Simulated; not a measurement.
`C/C(F)=C\O` + NH₃ → `C/C(F)=C/N` + H₂O  (substitution at a C–O bond)

Gas-phase electronic energies from the program, PBE0-D4/def2-TZVP geometries. CCSD(T)/CBS is the MP2 limit (def2-TZVPP, def2-QZVPP) plus CCSD(T) − MP2 in def2-TZVPP, frozen cores. This one scheme is used for every species. Double bonds are as drawn, so ΔE can hold a change between cis and trans. Each species was taken in one conformer, which may not be the lowest.

`C/C(F)=C\O`:

Z-matrix (Å, degrees):
```
C
C 1 1.479
H 1 1.094 2 110.7
H 1 1.094 2 110.7 3 119.4
H 1 1.092 2 112.1 3 -120.3
F 2 1.354 1 112.8 3 -59.3
C 2 1.327 1 129.8 3 120.7
O 7 1.357 2 126.9 1 0.0
H 7 1.082 2 120.4 1 -180.0
H 8 0.961 7 109.9 2 0.2
```

NH₃:

Z-matrix (Å, degrees):
```
N
H 1 1.013
H 1 1.013 2 107.1
H 1 1.013 2 107.1 3 -114.5
```

`C/C(F)=C/N`:

```xyz
11

C    -0.225    1.255   -1.164
C     0.165    0.040   -0.420
F     0.911   -0.829   -1.156
C    -0.100   -0.284    0.841
N     0.395   -1.401    1.502
H    -0.831    1.904   -0.531
H    -0.805    1.001   -2.056
H     0.654    1.818   -1.493
H    -0.689    0.404    1.435
H    -0.249   -1.809    2.161
H     0.774   -2.100    0.880
```

H₂O:

Z-matrix (Å, degrees):
```
O
H 1 0.960
H 1 0.960 2 105.1
```

```json
{"species": "`C/C(F)=C\\O`", "MP2/def2-QZVPP energy (Eh)": "-291.97159"}
{"species": "NH₃", "MP2/def2-QZVPP energy (Eh)": "-56.47584"}
{"species": "`C/C(F)=C/N`", "MP2/def2-QZVPP energy (Eh)": "-272.11319"}
{"species": "H₂O", "MP2/def2-QZVPP energy (Eh)": "-76.34932"}
```

Question: Work out ΔE.

Answer: ΔE = (-272.11319) + (-76.34932) − (-291.97159) − (-56.47584) = -0.01508 Eh = -39.6 kJ/mol. CCSD(T)/CBS gives -35.8 kJ/mol.

Largest T1 diagnostic among the species: 0.012.

Wall-clock times of runs on species here (3 to 11 atoms): PBE0-D4/def2-TZVPP single point (4 runs), 0.2 to 2.2 s each on 2 to 4 threads; CCSD(T)/def2-QZVPP single point (2 runs), 1.4 to 10 s each on 2 threads; PBE0-D4/def2-TZVP relaxation (4 runs), 0.8 to 23 s each on 2 to 4 threads; CCSD(T)/def2-TZVPP single point (4 runs), 0.3 to 80 s each on 2 to 4 threads. They ran on various AMD EPYC, Arm Neoverse and Intel Xeon processors (where recorded). Some hosts were shared, so the times are rough. The program was a development build.
